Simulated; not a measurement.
Molecular dynamics of CH$_{6}$Al

input.yaml

```yaml
crystal:
  periodic: [false, false, false]
  atoms:
    - { symbol: Al, position_ang: [-0.008411, 0.095833, 0.009338] }
    - { symbol: H, position_ang: [0.040573, -0.166048, 1.760112] }
    - { symbol: H, position_ang: [1.340783, 0.453253, -0.746101] }
    - { symbol: C, position_ang: [-1.708429, -0.013167, -0.982184] }
    - { symbol: H, position_ang: [-2.496655, -0.532667, -0.431484] }
    - { symbol: H, position_ang: [-2.076782, 0.996405, -1.200839] }
    - { symbol: H, position_ang: [-1.578091, -0.514013, -1.946952] }
    - { symbol: H, position_ang: [0.051311, -0.319596, 2.842411] }
magnetization:
  spin_polarized: true
  initial_magnetization: 1
basis:
  gaussian: { orbitals: def2-SVP }
hamiltonian:
  xc: hf
md:
  timestep: 0.5
  n_steps: 200
  ensemble: nve
  temperature: 300.0
  initial_velocities: maxwell_boltzmann
  seed: 6916
```

Launched with:

```bash
$ dft run input.yaml --threads 1 --pin off --max-ram 2048MiB --backend cpu --events-out ev --progress --plain --runs-dir out
```

It starts at the highest image of a converged band, a first-order saddle point between two minima.

Output, in part (one step line in 4, the closing report, with atoms numbered from 0):

```
md step     0: t =     0.00 fs  T =   300.0 K  F+E_penalty+E_count = -7702.33487357 eV  E_kin = 0.232668 eV  conserved = -7702.10220557 eV  (39 SCF iters)
md step     4: t =     2.00 fs  T =   234.4 K  F+E_penalty+E_count = -7702.28327723 eV  E_kin = 0.181815 eV  conserved = -7702.10146236 eV  (28 SCF iters)
md step     8: t =     4.00 fs  T =   189.6 K  F+E_penalty+E_count = -7702.24858728 eV  E_kin = 0.147036 eV  conserved = -7702.10155178 eV  (28 SCF iters)
md step    12: t =     6.00 fs  T =   154.2 K  F+E_penalty+E_count = -7702.22153881 eV  E_kin = 0.119609 eV  conserved = -7702.10192957 eV  (28 SCF iters)
md step    16: t =     8.00 fs  T =    74.6 K  F+E_penalty+E_count = -7702.15892432 eV  E_kin = 0.057891 eV  conserved = -7702.10103328 eV  (28 SCF iters)
md step    20: t =    10.00 fs  T =   123.7 K  F+E_penalty+E_count = -7702.19774304 eV  E_kin = 0.095900 eV  conserved = -7702.10184346 eV  (28 SCF iters)
md step    24: t =    12.00 fs  T =   159.7 K  F+E_penalty+E_count = -7702.22518144 eV  E_kin = 0.123865 eV  conserved = -7702.10131642 eV  (29 SCF iters)
md step    28: t =    14.00 fs  T =   285.5 K  F+E_penalty+E_count = -7702.32268804 eV  E_kin = 0.221415 eV  conserved = -7702.10127268 eV  (33 SCF iters)
md step    32: t =    16.00 fs  T =   485.0 K  F+E_penalty+E_count = -7702.47953347 eV  E_kin = 0.376136 eV  conserved = -7702.10339767 eV  (32 SCF iters)
md step    36: t =    18.00 fs  T =   325.0 K  F+E_penalty+E_count = -7702.35424057 eV  E_kin = 0.252074 eV  conserved = -7702.10216699 eV  (32 SCF iters)
md step    40: t =    20.00 fs  T =   232.9 K  F+E_penalty+E_count = -7702.28101270 eV  E_kin = 0.180593 eV  conserved = -7702.10041973 eV  (27 SCF iters)
md step    44: t =    22.00 fs  T =   580.4 K  F+E_penalty+E_count = -7702.55364065 eV  E_kin = 0.450141 eV  conserved = -7702.10349985 eV  (33 SCF iters)
md step    48: t =    24.00 fs  T =   656.3 K  F+E_penalty+E_count = -7702.61149718 eV  E_kin = 0.509032 eV  conserved = -7702.10246527 eV  (33 SCF iters)
md step    52: t =    26.00 fs  T =   540.1 K  F+E_penalty+E_count = -7702.52075328 eV  E_kin = 0.418893 eV  conserved = -7702.10186035 eV  (40 SCF iters)
md step    56: t =    28.00 fs  T =   442.5 K  F+E_penalty+E_count = -7702.44425389 eV  E_kin = 0.343189 eV  conserved = -7702.10106533 eV  (30 SCF iters)
md step    60: t =    30.00 fs  T =   582.8 K  F+E_penalty+E_count = -7702.55336956 eV  E_kin = 0.452016 eV  conserved = -7702.10135338 eV  (30 SCF iters)
md step    64: t =    32.00 fs  T =   853.2 K  F+E_penalty+E_count = -7702.76479999 eV  E_kin = 0.661701 eV  conserved = -7702.10309919 eV  (34 SCF iters)
md step    68: t =    34.00 fs  T =   802.8 K  F+E_penalty+E_count = -7702.72555778 eV  E_kin = 0.622639 eV  conserved = -7702.10291923 eV  (32 SCF iters)
md step    72: t =    36.00 fs  T =   573.5 K  F+E_penalty+E_count = -7702.54538705 eV  E_kin = 0.444776 eV  conserved = -7702.10061136 eV  (26 SCF iters)
md step    76: t =    38.00 fs  T =   721.2 K  F+E_penalty+E_count = -7702.66173615 eV  E_kin = 0.559372 eV  conserved = -7702.10236383 eV  (31 SCF iters)
md step    80: t =    40.00 fs  T =   884.2 K  F+E_penalty+E_count = -7702.78862720 eV  E_kin = 0.685751 eV  conserved = -7702.10287641 eV  (32 SCF iters)
md step    84: t =    42.00 fs  T =   782.9 K  F+E_penalty+E_count = -7702.70951645 eV  E_kin = 0.607211 eV  conserved = -7702.10230583 eV  (33 SCF iters)
md step    88: t =    44.00 fs  T =   566.8 K  F+E_penalty+E_count = -7702.54070322 eV  E_kin = 0.439601 eV  conserved = -7702.10110199 eV  (27 SCF iters)
md step    92: t =    46.00 fs  T =   556.7 K  F+E_penalty+E_count = -7702.53280817 eV  E_kin = 0.431758 eV  conserved = -7702.10105012 eV  (28 SCF iters)
md step    96: t =    48.00 fs  T =   764.5 K  F+E_penalty+E_count = -7702.69520419 eV  E_kin = 0.592927 eV  conserved = -7702.10227764 eV  (27 SCF iters)
md step   100: t =    50.00 fs  T =   868.3 K  F+E_penalty+E_count = -7702.77626841 eV  E_kin = 0.673435 eV  conserved = -7702.10283318 eV  (26 SCF iters)
md step   104: t =    52.00 fs  T =   715.6 K  F+E_penalty+E_count = -7702.65746044 eV  E_kin = 0.555024 eV  conserved = -7702.10243652 eV  (29 SCF iters)
md step   108: t =    54.00 fs  T =   555.7 K  F+E_penalty+E_count = -7702.53158221 eV  E_kin = 0.431004 eV  conserved = -7702.10057870 eV  (25 SCF iters)
md step   112: t =    56.00 fs  T =   777.5 K  F+E_penalty+E_count = -7702.70569625 eV  E_kin = 0.602965 eV  conserved = -7702.10273125 eV  (25 SCF iters)
md step   116: t =    58.00 fs  T =   870.0 K  F+E_penalty+E_count = -7702.77775095 eV  E_kin = 0.674725 eV  conserved = -7702.10302589 eV  (30 SCF iters)
md step   120: t =    60.00 fs  T =   658.6 K  F+E_penalty+E_count = -7702.61215832 eV  E_kin = 0.510768 eV  conserved = -7702.10139009 eV  (26 SCF iters)
md step   124: t =    62.00 fs  T =   553.3 K  F+E_penalty+E_count = -7702.53024458 eV  E_kin = 0.429138 eV  conserved = -7702.10110631 eV  (27 SCF iters)
md step   128: t =    64.00 fs  T =   662.4 K  F+E_penalty+E_count = -7702.61544754 eV  E_kin = 0.513701 eV  conserved = -7702.10174686 eV  (26 SCF iters)
md step   132: t =    66.00 fs  T =   818.2 K  F+E_penalty+E_count = -7702.73663943 eV  E_kin = 0.634601 eV  conserved = -7702.10203839 eV  (26 SCF iters)
md step   136: t =    68.00 fs  T =   881.9 K  F+E_penalty+E_count = -7702.78733636 eV  E_kin = 0.683938 eV  conserved = -7702.10339804 eV  (38 SCF iters)
md step   140: t =    70.00 fs  T =   633.1 K  F+E_penalty+E_count = -7702.59209786 eV  E_kin = 0.490980 eV  conserved = -7702.10111830 eV  (25 SCF iters)
md step   144: t =    72.00 fs  T =   662.4 K  F+E_penalty+E_count = -7702.61495833 eV  E_kin = 0.513755 eV  conserved = -7702.10120287 eV  (24 SCF iters)
md step   148: t =    74.00 fs  T =   937.4 K  F+E_penalty+E_count = -7702.83070538 eV  E_kin = 0.726983 eV  conserved = -7702.10372247 eV  (29 SCF iters)
md step   152: t =    76.00 fs  T =   804.6 K  F+E_penalty+E_count = -7702.72599973 eV  E_kin = 0.624029 eV  conserved = -7702.10197123 eV  (26 SCF iters)
md step   156: t =    78.00 fs  T =   602.6 K  F+E_penalty+E_count = -7702.56854857 eV  E_kin = 0.467355 eV  conserved = -7702.10119374 eV  (26 SCF iters)
md step   160: t =    80.00 fs  T =   578.7 K  F+E_penalty+E_count = -7702.55031235 eV  E_kin = 0.448795 eV  conserved = -7702.10151688 eV  (27 SCF iters)
md step   164: t =    82.00 fs  T =   692.5 K  F+E_penalty+E_count = -7702.63842943 eV  E_kin = 0.537074 eV  conserved = -7702.10135543 eV  (26 SCF iters)
md step   168: t =    84.00 fs  T =   900.5 K  F+E_penalty+E_count = -7702.80166746 eV  E_kin = 0.698366 eV  conserved = -7702.10330187 eV  (30 SCF iters)
md step   172: t =    86.00 fs  T =   758.3 K  F+E_penalty+E_count = -7702.69085375 eV  E_kin = 0.588142 eV  conserved = -7702.10271129 eV  (31 SCF iters)
md step   176: t =    88.00 fs  T =   529.5 K  F+E_penalty+E_count = -7702.51075836 eV  E_kin = 0.410696 eV  conserved = -7702.10006226 eV  (26 SCF iters)
md step   180: t =    90.00 fs  T =   792.6 K  F+E_penalty+E_count = -7702.71795128 eV  E_kin = 0.614707 eV  conserved = -7702.10324451 eV  (31 SCF iters)
md step   184: t =    92.00 fs  T =   847.2 K  F+E_penalty+E_count = -7702.75974911 eV  E_kin = 0.657037 eV  conserved = -7702.10271233 eV  (30 SCF iters)
md step   188: t =    94.00 fs  T =   668.0 K  F+E_penalty+E_count = -7702.61966707 eV  E_kin = 0.518104 eV  conserved = -7702.10156320 eV  (27 SCF iters)
md step   192: t =    96.00 fs  T =   557.4 K  F+E_penalty+E_count = -7702.53377499 eV  E_kin = 0.432301 eV  conserved = -7702.10147434 eV  (27 SCF iters)
md step   196: t =    98.00 fs  T =   588.8 K  F+E_penalty+E_count = -7702.55768166 eV  E_kin = 0.456673 eV  conserved = -7702.10100869 eV  (26 SCF iters)
md step   200: t =   100.00 fs  T =   831.9 K  F+E_penalty+E_count = -7702.74771288 eV  E_kin = 0.645220 eV  conserved = -7702.10249306 eV  (38 SCF iters)
Total energy: -7702.74771288 eV, -283.0707573382 hartree
Atom 0 at    -0.023220     0.010626    -0.140964 Å, force    -0.422268    -0.179223     1.036781 eV/Å
Atom 1 at     0.195610    -0.724549     1.352641 Å, force    -0.154240     0.410666    -1.089134 eV/Å
Atom 2 at     1.137133     0.843962    -0.779479 Å, force     0.336796     0.007536    -0.036743 eV/Å
Atom 3 at    -1.753272     0.069034    -1.113790 Å, force    -0.209387     0.323639    -0.116903 eV/Å
Atom 4 at    -2.263938    -0.897959    -1.141573 Å, force     0.023789    -0.050140    -0.058964 eV/Å
Atom 5 at    -2.504851     0.786426    -0.698624 Å, force     0.688079    -0.384340    -0.234439 eV/Å
Atom 6 at    -1.533532     0.374675    -2.158636 Å, force    -0.262769    -0.128139     0.499403 eV/Å
Atom 7 at     1.181441     0.836078     9.294173 Å, force    -0.000000    -0.000000    -0.000000 eV/Å
Dipole moment:    -0.086021    -0.054063    -0.098150 e Å
```

All steps were run. The conserved energy stayed within 0.27 meV per atom of its start (net change -0.036 meV per atom), so the integration is sound. The kinetic energy rose, since the run started high on the potential surface and went downhill. It ends in pieces (CH5Al + H), so much of that is their flight and rotation, not heat. A run of 0.1 ps of so small a system gives no equilibrium averages.

Between its relaxed ends the band would form H2–H8 and break Al1–H2. These pairs go: H2–H8 1.09 → 8.15 Å, Al1–H2 1.77 → 1.68 Å. In the last frame they stand as before the step (other bonds may differ from the relaxed reactants and products). It ends as CH5Al + H. Pairs count as bonded within 1.25 times the sum of covalent radii (0.12 Å more for H–H).

Last frame:

```xyz
8
Properties=species:S:1:pos:R:3
Al -0.023 0.011 -0.141
H 0.196 -0.725 1.353
H 1.137 0.844 -0.779
C -1.753 0.069 -1.114
H -2.264 -0.898 -1.142
H -2.505 0.786 -0.699
H -1.534 0.375 -2.159
H 1.181 0.836 9.294
```

Time of the run: 90 s on 1 thread of Arm Neoverse V2, with other jobs on the host, peak memory 0.11 GiB.
